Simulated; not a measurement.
**Telling isomers of CH5OS+ apart by their spectra**

These gas-phase data were calculated for one isomer of CH5OS+ at BLYP-D3(BJ)/def2-SVP (harmonic, unscaled wavenumbers; equilibrium rotational constants with average atomic masses):

| Item | Value |
| --- | --- |
| rotational constants | 19.74, 7.564, 5.962 GHz |
| all wavenumbers above 1500 cm⁻¹ | 3545, 3115, 3086, 2970, 2448 |

Candidates:

(1) `C[SH+]O`, a singlet
(2) `CS[OH2+]`, a singlet

**Question.** Assign the data to one candidate and say why.

**Answer.** Candidate (1). 1 mode lies between 3300 and 4000 cm⁻¹, one for each O–H bond, while (2) has 2.

The same quantities for all candidates:

|  | rotational constants (GHz) | wavenumbers above 1500 cm⁻¹ | E above the lowest, BLYP-D3(BJ)/def2-SVP (kcal/mol) |
| --- | --- | --- | --- |
| (1) | 19.74, 7.564, 5.962 | 3545, 3115, 3086, 2970, 2448 | 0.0 |
| (2) | 18.01, 6.708, 5.193 | 3576, 3485, 3101, 3024, 2902, 1538 | 6.2 |

Harmonic stretches to hydrogen usually lie a few per cent above observed fundamentals. Each candidate is one conformer. Programs: an electronic-structure code.

Run times: 4 timed runs behind this (inputs of 8 atoms) needed 15 to 90 s of wall time each, on one thread of Intel Xeon at 2.5 GHz (Skylake/Cascade Lake). Launch command: `dft run input.yaml --threads 1 --pin off --max-ram 2610MiB --events-out events.jsonl --progress --plain --runs-dir runs`. The hosts were shared, and the program was a development build.
